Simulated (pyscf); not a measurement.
Structures and frequencies: ωB97X-D3(BJ)/def2-SVP in PySCF. MP2 and CC: frozen core, UHF for open shells. ΔMP2 is the change of the MP2 total energy from the triple- to the quadruple-zeta basis.

Task: Estimate by transition-state theory (the high-pressure limit) the rate constant of HI (SMILES I) + H₂C=CH₂ (SMILES C=C) → H₃C–CH₂–I (SMILES CCI) (singlet surface; H–I broken, C–I, C–H formed) at 600 K, with CCSD(T)/def2-TZVPP + ΔMP2(QZVPP) energies (ideal gas, 1 atm, RRHO with modes under 100 cm⁻¹ raised to 100, one conformer, R ln 2 for chiral ones without a mode under 150 cm⁻¹; no tunnelling).

Result: The electronic barrier is 35.3 kcal/mol and the thermal terms add +17.3, so ΔG‡ = 52.6 kcal/mol. With k_BT/h = 1.25e+13 s⁻¹ and RT = 1.192 kcal/mol, and a volume of 8.18e-20 cm³ per molecule at 1 atm, k = 6.9e-26 cm³ molecule⁻¹ s⁻¹. The product is born with the 61 kcal/mol of the reverse barrier and needs collisions to keep. Wigner's tunnelling factor for 1546i cm⁻¹ would be 1.57, likely too low at so high a frequency. A shift of 1 kcal/mol in the barrier changes k by a factor 2.3. On the product side the descent ends in eclipsed iodoethane, the top of the methyl rotation and not a true minimum, 3.5 kcal/mol over the staggered minimum and 59.8 kcal/mol under the saddle at ωB97X-D3(BJ)/def2-TZVP. One saddle was located; it need not be the lowest between these sides. The CCSD(T) − MP2 part came from the unnamed code, without density fitting, on the same reference. The frozen core leaves the outer d or s,p core shells of the metals and heavy elements correlated in the MP2 and CC values, and def2-TZVPP describes them poorly, which can shift differences by a few kcal/mol. Elements past Kr carry the def2 core potentials, without spin-orbit coupling.
